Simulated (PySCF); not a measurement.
# One shape, several levels: C3H3NO (oxazole)

Wanted: a comparison of 6 runs (MP2/STO-3G, MP2/3-21G, MP2/6-31G*, MP2/6-31+G*, MP2/6-311+G**, MP2/6-311++G(2d,2p)) of C3H3NO (oxazole). The job is set up through a Python script.

Program for the calculation: PySCF 2.14.0.

## Step 1: The structure to begin with

C3H3NO has 8 atoms, charge 0, and is taken as a singlet. As SMILES, `c1cocn1`. Geometry: relaxed at PBE0-D4/def2-TZVP.

Bond lengths: C1–C2 1.348 Å, C2–O3 1.358 Å, O3–C4 1.344 Å, C1–N5 1.382 Å, C4–N5 1.285 Å, C1–H6 1.078 Å, C2–H7 1.076 Å, C4–H8 1.079 Å. Some angles: C1–C2–O3 107.9°, C2–C1–N5 109.0°, C2–O3–C4 104.3°, O3–C4–N5 114.7°, C1–N5–C4 104.2°, C1–C2–H7 135.2°, O3–C2–H7 117.0°, C2–C1–H6 129.0°, N5–C1–H6 122.1°, O3–C4–H8 116.9°.

## Step 2: The energy at MP2/STO-3G (run 1)

input.py

```python
from pyscf import gto, scf, mp

mol = gto.M(
    atom=[
    ('C', (-0.061900, 0.929600, 0.395600)),
    ('C', (1.003400, 0.196300, 0.014100)),
    ('O', (0.543600, -0.991000, -0.459600)),
    ('C', (-0.792200, -0.904500, -0.335200)),
    ('N', (-1.214100, 0.202900, 0.162800)),
    ('H', (-0.086300, 1.920900, 0.818200)),
    ('H', (2.069100, 0.345200, 0.007300)),
    ('H', (-1.369200, -1.756600, -0.659100)),
],
    max_memory=1860,
    verbose=3,
    basis='sto-3g',
)

mf = scf.RHF(mol)
mf.conv_tol = 1e-10
mf.kernel()
if not mf.converged:
    mf = mf.newton().run(mf.mo_coeff, mf.mo_occ)

pt = mp.MP2(mf, frozen=5).run()
e_final = pt.e_tot
print(f'total energy: {e_final:.8f} hartree')
```

Launch:

```
$ OMP_NUM_THREADS=1 python input.py
```

The program printed:

```text
converged SCF energy = -241.509446720122
E(RMP2) = -241.789106142086  E_corr = -0.279659421963568
E(SCS-RMP2) = -241.79301214383  E_corr = -0.283565423707454
total energy: -241.78910614 hartree
```

It took 0.62 s on 1 thread of Arm Neoverse V2, shared host; peak memory 0.12 GiB.

## Step 3: The energy at MP2/3-21G (run 2)

geometry.xyz

```xyz
8
C3H3NO
C     -0.061900     0.929600     0.395600
C      1.003400     0.196300     0.014100
O      0.543600    -0.991000    -0.459600
C     -0.792200    -0.904500    -0.335200
N     -1.214100     0.202900     0.162800
H     -0.086300     1.920900     0.818200
H      2.069100     0.345200     0.007300
H     -1.369200    -1.756600    -0.659100
```

run.py

```python
# c1cocn1
from pyscf import gto, scf, mp

mol = gto.M(
    atom='geometry.xyz',
    basis='3-21g',
    charge=0,
    max_memory=1860,
    spin=0,
    verbose=3,
)

hf = scf.RHF(mol)
hf.conv_tol = 1e-10
hf.kernel()
if not hf.converged:
    hf = hf.newton().run(hf.mo_coeff, hf.mo_occ)

pt = mp.MP2(hf, frozen=5).run()
e_final = pt.e_tot
print('E = %.10f Eh' % e_final)
```

Launch:

```
$ OMP_NUM_THREADS=1 python run.py
```

The program printed:

```text
converged SCF energy = -243.247073547746
E(RMP2) = -243.7365116901  E_corr = -0.489438142354078
E(SCS-RMP2) = -243.725149112377  E_corr = -0.4780755646319
E = -243.7365116901 Eh
```

It took 0.72 s on 1 thread of Arm Neoverse V2, shared host; peak memory 0.13 GiB.

Runs 3 to 5 aren't shown in full; the table further down has their settings and results.

## Step 4: The energy at MP2/6-311++G(2d,2p) (run 6)

job.py

```python
from pyscf import gto, mp

mol = gto.Mole()
mol.atom = [
    ('C', (-0.061900, 0.929600, 0.395600)),
    ('C', (1.003400, 0.196300, 0.014100)),
    ('O', (0.543600, -0.991000, -0.459600)),
    ('C', (-0.792200, -0.904500, -0.335200)),
    ('N', (-1.214100, 0.202900, 0.162800)),
    ('H', (-0.086300, 1.920900, 0.818200)),
    ('H', (2.069100, 0.345200, 0.007300)),
    ('H', (-1.369200, -1.756600, -0.659100)),
]
mol.charge = 0
mol.max_memory = 1860
mol.basis = '6-311++g(2d,2p)'
mol.verbose = 3
mol.build()

calc0 = mol.RHF()
calc0.conv_tol = 1e-10
calc0.kernel()
if not calc0.converged:
    calc0 = calc0.newton().run(calc0.mo_coeff, calc0.mo_occ)

pt = mp.MP2(calc0, frozen=5).run()
e_tot = pt.e_tot
print(f'total energy: {e_tot:.8f} hartree')
```

Launch:

```
$ OMP_NUM_THREADS=1 python job.py
```

The program printed:

```text
converged SCF energy = -244.705030158015
E(RMP2) = -245.529008059928  E_corr = -0.823977901912825
E(SCS-RMP2) = -245.502971765289  E_corr = -0.79794160727327
total energy: -245.52900806 hartree
```

It took 12 s on 1 thread of Arm Neoverse V2, shared host; peak memory 1 GiB.

## Step 5: Overview of the runs

| run | level | energy (Eh) | dipole moment (D) of the reference | HOMO energy (eV) | LUMO energy (eV) | wall time |
| --- | --- | --- | --- | --- | --- | --- |
| 1 | MP2/STO-3G | -241.789106 | 1.58 | -8.22 | 7.31 | 0.62 s |
| 2 | MP2/3-21G | -243.736512 | 1.60 | -9.80 | 4.23 | 0.72 s |
| 3 | MP2/6-31G* (spherical functions) | -245.338559 | 1.54 | -9.40 | 4.35 | 1.4 s |
| 4 | MP2/6-31+G* (spherical functions) | -245.353822 | 1.57 | -9.57 | 2.01 | 2.3 s |
| 5 | MP2/6-311+G** | -245.474743 | 1.53 | -9.59 | 1.78 | 5.4 s |
| 6 | MP2/6-311++G(2d,2p) | -245.529008 | 1.50 | -9.52 | 1.11 | 12 s |

## Step 6: Summary of results

| quantity | value |
| --- | --- |
| run 6: total energy | -245.52901 Eh |
| run 6: dipole moment (Hartree–Fock density) | 1.50 D |
| run 6: HOMO energy (Hartree–Fock orbitals) | -9.52 eV |
| run 6: LUMO energy (Hartree–Fock orbitals) | 1.11 eV |
| run 6: HOMO–LUMO gap (Hartree–Fock orbitals) | 10.63 eV |
| run 6: correlation energy (5 core orbitals frozen) | -824.0 mEh |

In run 1 the basis is minimal, so the values are rough. All runs together took 22 s, the longest 12 s.
